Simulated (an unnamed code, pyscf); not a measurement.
PH₃ (SMILES P) + AlH (SMILES [AlH]) [singlet] → PH₃ (SMILES P) + AlH (SMILES [AlH]) [singlet], a four-centre exchange on the singlet surface that gives back the same species, so the reaction energy is zero by definition: H–P, Al–H broken, H–P, Al–H formed. Optimised with ωB97X-D3(BJ)/def2-SVP in PySCF. Wave-function energies: unnamed code, frozen core, RHF or UHF references. In kcal/mol, from the separated reactants.

Cost: rough CPU time of the saddle's run relative to CCSD(T)/cc-pV(D+d)Z, from one job on a shared machine, with the HF step and its search for lower states.

```csv
level,barrier,reaction energy,cost
ωB97M-D3(BJ)/def2-TZVP,14.94,0.00,–
PBE0-D3(BJ)/def2-TZVP,7.46,0.00,–
CCSD(T)/cc-pV(D+d)Z,23.05,0.00,1
CCSDT(Q)/cc-pV(D+d)Z,___,0.00,35
CCSD(T)/cc-pV(T+d)Z,17.42,0.00,5
CCSD(T)/cc-pV(Q+d)Z,___,0.00,–
```

Fill in the missing entries.


- CCSDT(Q)/cc-pV(D+d)Z, barrier: 22.59
- CCSD(T)/cc-pV(Q+d)Z, barrier: 16.00

In cc-pV(D+d)Z, going from CCSD(T) to CCSDT(Q) shifts the barrier by -0.46 and the reaction energy by 0.00 kcal/mol. With HF in the quadruple-zeta basis and the correlation energy extrapolated as X⁻³ from X = 3, 4, CCSD(T) gives 15.02 and 0.00; adding the double-zeta shift gives ΔE‡ = 14.56 and ΔE = 0.00 kcal/mol, without core correlation, relativity or geometry relaxation at these levels. On the reactant side the descent ends in an adduct with a Al–P contact, 11.19 kcal/mol under the separated species and 22.33 kcal/mol under the saddle at ωB97X-D3(BJ)/def2-TZVP. On the product side the descent ends in an adduct with a Al–P contact, 11.19 kcal/mol under the separated species and 22.33 kcal/mol under the saddle at ωB97X-D3(BJ)/def2-TZVP. At ωB97X-D3(BJ) the barrier from the zero used here is 11.14 kcal/mol. This is the saddle that the search found; another between the same sides may lie lower.
